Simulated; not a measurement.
Diatomic H2, closed-shell singlet (the spin of the measured ground state).

```tsv
level	bond energy D_e (eV)	minus measured
SVWN5/def2-TZVPP	4.914	0.167
PBE/def2-TZVPP	4.542	-0.204
r2SCAN/def2-TZVPP	4.665	-0.081
B97M-V/def2-TZVPP	4.680	-0.067
B3LYP/def2-TZVPP	4.781	0.035
PBE0/def2-TZVPP	4.528	-0.218
BHLYP/def2-TZVPP	4.708	-0.039
CAM-B3LYP/def2-TZVPP	4.734	-0.013
wB97X-V/def2-TZVPP	4.670	-0.076
wB97M-V/def2-TZVPP	4.711	-0.035
B2PLYP/def2-TZVPP	4.700	-0.047
CCSD/aug-cc-pVTZ	4.707	-0.039
CCSD/def2-TZVPP	4.700	-0.046
CCSD/aug-cc-pVQZ	4.734	-0.012
CCSD/def2-QZVPP	4.732	-0.014
CCSD/aug-cc-pV5Z	4.742	-0.004
CCSD(T)/aug-cc-pVTZ	4.707	-0.039
CCSD(T)/def2-TZVPP	4.700	-0.046
CCSD(T)/aug-cc-pVQZ	4.734	-0.012
CCSD(T)/def2-QZVPP	4.732	-0.014
CCSD(T)/aug-cc-pV5Z	4.742	-0.004
CCSD(T)/CBS(def2-TZVPP, def2-QZVPP)	4.751	0.005
CCSD(T)/CBS(aug-cc-pVQZ, aug-cc-pV5Z)	4.749	0.003
```

Measured: 4.746 eV (measured D0 [from 0 K enthalpies of formation in NIST CCCBDB] plus the zero-point energy at CCSD(T)/CBS(aug-cc-pVQZ, aug-cc-pV5Z); spin–orbit terms not removed).

The rows run from 4.528 (PBE0/def2-TZVPP) to 4.914 eV (SVWN5/def2-TZVPP). From aug-cc-pVTZ to aug-cc-pV5Z CCSD(T) changes by 0.035. The 11 functionals in def2-TZVPP without D3 or D4 span 0.385, from PBE0 to SVWN5.

D_e counts from the fitted minimum to each atom's lowest state at the same level, without counterpoise. The singlet is restricted.

CBS(a, b) extrapolates the correlation energy as X⁻³ and adds the Hartree–Fock energy of set b.

Programs: an electronic-structure code with Gaussian orbitals. Each number belongs to the level named beside it.
